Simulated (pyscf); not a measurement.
**Concerted two-bond exchange: `[OH][Al]` [singlet] + `[NH3]` → `[NH]=[Al][OH]` + `[H][H]`**

Gas phase, singlet surface, charge 0. Bonds broken: N4–H5, N4–H6. Bonds formed: Al1–N4, H5–H6. Single points on ωB97X-D3(BJ)/def2-SVP structures (PySCF, gas phase).

Transition state (Å):

```xyz
7

Al    -0.1636    -1.2482    -0.1458
O     -0.4492    -1.2984     1.5285
H     -0.6903    -0.6344     2.1775
N     -0.7010     0.1357    -1.2250
H     -1.4834     1.6944    -1.2417
H     -1.7018     0.6965    -1.2549
H     -0.3466     0.2234    -2.1810
```

One imaginary mode, 1302i cm⁻¹; descent along it reached the two sides named, in the forms told below.

| bond | change | reactant side (Å) | saddle | product side |
|---|---|---|---|---|
| N4–H5 | breaks | 1.022 | 1.744 | 3.3 |
| N4–H6 | breaks | 1.022 | 1.148 | 2.504 |
| Al1–N4 | forms | 2.406 | 1.835 | 1.622 |
| H5–H6 | forms | 1.642 | 1.022 | 0.765 |

Electronic energies relative to the separated reactants (kcal/mol):

```tsv
level	barrier	reaction energy	reverse barrier
ωB97X-D3(BJ)/def2-TZVP	81.8	+40.3	41.4
PBE/def2-TZVP	59.6	+41.4	18.2
r²SCAN/def2-TZVP	61.9	+36.9	25.0
B3LYP-D3(BJ)/def2-TZVP	68.5	+41.5	27.0
PBE0-D3(BJ)/def2-TZVP	70.1	+43.8	26.4
M06-2X/def2-TZVP	77.8	+41.8	36.1
ωB97M-D3(BJ)/def2-TZVP	81.3	+44.2	37.1
HF/def2-TZVP	106.5	+49.5	56.9
```

With ωB97M-D3(BJ)/def2-TZVP energies and thermal terms (ideal gas, 1 atm, RRHO with modes under 100 cm⁻¹ raised to 100, one conformer, R ln 2 for chiral ones without a mode under 150 cm⁻¹), in kcal/mol:

```tsv
T (K)	ΔH‡	ΔG‡	ΔH	ΔG
298	74.8	82.8	+38.0	+38.2
600	75.5	90.7	+39.4	+37.9
900	76.6	98.0	+40.5	+36.9
1200	77.6	105.0	+41.3	+35.5
```

On the reactant side the descent ends in an adduct with a Al–N contact, 7.7 kcal/mol under the separated species and 89.5 kcal/mol under the saddle at ωB97X-D3(BJ)/def2-TZVP. What is counted as formed (Al–N) is already present as a longer contact in the reactant adduct; forming that adduct is a step of its own. The same reactants have a lower saddle, but it only swaps a hydrogen between O and N and gives back HO–Al [singlet] + NH₃ (barrier +33.4 kcal/mol at ωB97M-D3(BJ)/def2-TZVP, against +81.3 kcal/mol here). This is the saddle that the search found; another between the same sides may lie lower. The restricted solution at the saddle is unstable towards spin polarisation, so biradical character is likely there and the barriers, all from restricted runs, are less safe.
